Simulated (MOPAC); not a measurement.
**MNDOD run of C3H4O2 (malondialdehyde)**

Aim: the vertical ionisation energy of C3H4O2 (malondialdehyde) at MNDOD, from 2 runs. 

The results are computed with MOPAC 23.2.5.

3 further runs of the same task are left out: 3 set aside as unsound or not needed.

## 1. The molecule

The species is C3H4O2 (9 atoms), meant as a singlet with charge 0. SMILES: `O=CCC=O`. Geometry: optimised at MNDOD. This is one conformer, not always the lowest.

Bond lengths: O1–C2 1.220 Å, C2–C3 1.527 Å, C3–C4 1.527 Å, C4–O5 1.220 Å, C2–H6 1.109 Å, C3–H7 1.113 Å, C3–H8 1.113 Å, C4–H9 1.109 Å. Some angles: O1–C2–C3 124.0°, C2–C3–C4 112.5°, C3–C4–O5 124.0°, O1–C2–H6 121.7°, C3–C2–H6 114.3°, C2–C3–H7 110.3°, C2–C3–H8 108.7°, C4–C3–H7 108.7°, C4–C3–H8 110.2°, C3–C4–H9 114.3°.

## 2. The harmonic vibrations at MNDOD

Contents of calc.mop:

```
MNDOD SINGLET FORCE THERMO THREADS=1 AUX(PRECISION=6)
C3H4O2, MNDOD

O      0.860163 +1    -0.363851 +1     1.884417 +1
C      0.985414 +1    -0.027031 +1     0.718401 +1
C      0.059944 +1    -0.484404 +1    -0.407101 +1
C     -1.238285 +1     0.318238 +1    -0.459679 +1
O     -1.337306 +1     1.423685 +1    -0.966564 +1
H      1.805218 +1     0.643927 +1     0.390001 +1
H     -0.190587 +1    -1.561998 +1    -0.286073 +1
H      0.604344 +1    -0.399752 +1    -1.374127 +1
H     -2.108652 +1    -0.192372 +1     0.000571 +1
```

On the command line:

```sh
$ mopac calc.mop
```

calc.out, cut to the lines that bear on the results:

```text
MOPAC v23.2.5
MNDOD CALCULATION RESULTS
[...]
           Empirical Formula: C3 H4 O2  =     9 atoms
      MOLECULAR POINT GROUP   :   C2
[...]
 DIPOLE           X         Y         Z       TOTAL
 POINT-CHG.     0.649     0.592    -1.249     1.526
 HYBRID         0.203     0.186    -0.392     0.479
 SUM            0.852     0.777    -1.640     2.005
          GRADIENT NORM =   0.06794
[...]
         ENERGY IS NOT MEANINGFULL. ZERO POINT ENERGY PRINTED
[...]
 FREQUENCY            -7.00         C 2 -- C 3         +22.7% (-99.9%)      0.0%
[...]
 FREQUENCY            55.22         C 3 -- C 4         +18.3% (598.3%)      0.0%
[...]
 FREQUENCY          3234.20         C 3 -- H 8         +44.1% ( 68.5%)     97.6%
[...]
 FREQUENCY          3264.99         C 4 -- H 9         +48.9% ( 70.7%)     99.9%
[...]
 FREQUENCY          3269.60         C 2 -- H 6         +43.9% ( 67.0%)     99.9%
[...]
 FREQUENCY          3296.21         C 3 -- H 7         +49.4% ( 69.5%)     96.9%
[...]
   TEMP. (K)   PARTITION FUNCTION   H.O.F.    ENTHALPY  HEAT CAPACITY ENTROPY
                                   KCAL/MOL   CAL/MOLE    CAL/K/MOL  CAL/K/MOL
 298.00  VIB.     0.2040D+03                  1737.1040    10.2516    16.3980
         ROT.     0.4151D+05                   888.3052     2.9809    24.1128
         INT.     0.8470D+07                  2625.4092    13.2325    40.5109
         TRA.     0.5915D+27                  1480.5087     4.9681    38.7392
         TOT.                      -70.450    4105.9179    18.2007    79.2501
 200.00  VIB.     0.7338D+02                   898.1665     6.9921    13.0274
         ROT.     0.2282D+05                   596.1780     2.9809    22.9241
[...]
           FORCE CONSTANT IN CARTESIAN COORDINATES (Millidynes/A)
    ATOM   CHEMICAL       X               Y               Z
   NUMBER   SYMBOL  FORCE CONSTANT  FORCE CONSTANT  FORCE CONSTANT
      1       O       18.789348        1.186907        0.349090
      2       C       20.573270        8.777368        3.179857
      3       C        9.189440        8.812041        8.635723
      4       C       11.210601        7.933108       13.386787
      5       O        8.202321        2.709912        9.413112
      6       H        2.516253        4.477859        0.346020
      7       H        1.572559        3.220441        2.739451
      8       H        4.971123        1.010720        1.550608
      9       H        2.619688        3.631914        1.088529
[...]
 * JOB ENDED NORMALLY *
[...]
```

Run time: 0.1 s. Hardware: 1 thread of Arm Neoverse N1, shared host.

## 3. The doublet cation: the energy at MNDOD

Contents of calc.mop:

```
MNDOD CHARGE=1 DISP 1SCF DOUBLET UHF AUX(PRECISION=9) THREADS=1
C3H4O2 energy

O 0.860163 1 -0.363851 1 1.884417 1
C 0.985414 1 -0.027031 1 0.718401 1
C 0.059944 1 -0.484404 1 -0.407101 1
C -1.238285 1 0.318238 1 -0.459679 1
O -1.337306 1 1.423685 1 -0.966564 1
H 1.805218 1 0.643927 1 0.390001 1
H -0.190587 1 -1.561998 1 -0.286073 1
H 0.604344 1 -0.399752 1 -1.374127 1
H -2.108652 1 -0.192372 1 0.000571 1
```

On the command line:

```sh
$ mopac calc.mop
```

calc.out, cut to the lines that bear on the results:

```text
MOPAC v23.2.5
MNDOD CALCULATION RESULTS
[...]
           Empirical Formula: C3 H4 O2  =     9 atoms
      MOLECULAR POINT GROUP   :   C2
[...]
     SCF FIELD WAS ACHIEVED
[...]
                              SUM =        171.07404 KCAL/MOL = FINAL HEAT OF FORMATION
          TOTAL ENERGY            =      -1073.87924 EV
          ELECTRONIC ENERGY       =      -3053.71473 EV
          CORE-CORE REPULSION     =       1979.83549 EV
          COSMO AREA              =        107.00 SQUARE ANGSTROMS
          COSMO VOLUME            =         90.98 CUBIC ANGSTROMS
          IONIZATION POTENTIAL    =         16.063265 EV
          ALPHA SOMO LUMO (EV)    =        -16.140 -7.629
          BETA  SOMO LUMO (EV)    =        -16.063 -9.707
          NO. OF ALPHA ELECTRONS  =         14
          NO. OF BETA  ELECTRONS  =         13
          MOLECULAR WEIGHT        =         72.0634         POINT GROUP:  C2
[...]
              NET ATOMIC CHARGES AND DIPOLE CONTRIBUTIONS
  ATOM NO.   TYPE          CHARGE      No. of ELECS.   s-Pop       p-Pop
    1          O           0.183985        5.8160     1.88676     3.92925
    2          C           0.278480        3.7215     1.29497     2.42655
    3          C          -0.071293        4.0713     1.24127     2.83003
    4          C           0.227698        3.7723     1.25136     2.52094
    5          O          -0.166964        6.1670     1.88676     4.28021
    6          H           0.234725        0.7653     0.76527
    7          H           0.107471        0.8925     0.89253
    8          H           0.113241        0.8868     0.88676
    9          H           0.092657        0.9073     0.90734
 DIPOLE           X         Y         Z       TOTAL
 POINT-CHG.     3.759    -2.243     1.808     4.736
 HYBRID         0.435    -0.369     0.023     0.571
 SUM            4.194    -2.612     1.831     5.269
[...]
                    (S**2)  =    0.767616
[...]
 * JOB ENDED NORMALLY *
[...]
```

Wall time 0.04 s (1 thread of Arm Neoverse N1, shared host).

## 4. Summary of results

At MNDOD:

```
                                          quantity                value
                   run 2, MNDOD: heat of formation       -70.4 kcal/mol
          run 2, MNDOD: lowest harmonic wavenumber  7i cm⁻¹ (imaginary)
         run 2, MNDOD: highest harmonic wavenumber            3296 cm⁻¹
                      doublet cation: total energy         -39.46433 Eh
        doublet cation: HOMO energy (over α and β)            -16.06 eV
        doublet cation: LUMO energy (over α and β)             -9.71 eV
                 doublet cation: heat of formation       171.1 kcal/mol
                              doublet cation: ⟨S²⟩                0.768
vertical ionisation energy (to the doublet cation)            10.473 eV
```

**Reading.** The vertical ionisation energy comes to 10.47 eV (1011 kJ/mol). 1 mode is imaginary (lowest 7i cm⁻¹); so small a value may be numerical noise or a very soft motion.
